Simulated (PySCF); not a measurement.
PySCF was given this input:
```python
from pyscf import gto, scf, dft

mol = gto.M(
    atom='''
C     0.685555    0.025060   -0.033260
O    -0.671254   -0.121865   -0.005443
H    -1.098199    0.739235   -0.058755
H     1.128206    0.974578    0.202513
H     1.226693   -0.889257    0.099351
''',
    basis='def2-svp',
    charge=1,
    spin=0,
    verbose=5,
)

mf = dft.RKS(mol)
mf.xc = 'm062x'
mf.kernel()
mf.analyze()
```

**Question.** What does this run give for the HOMO energy, nuclear repulsion energy, HOMO-LUMO gap?

**Answer.** 
```json
{
 "HOMO energy": "-20.71 eV",
 "nuclear_repulsion_energy": "35.3490 Eh",
 "HOMO-LUMO gap": "10.97 eV"
}
```
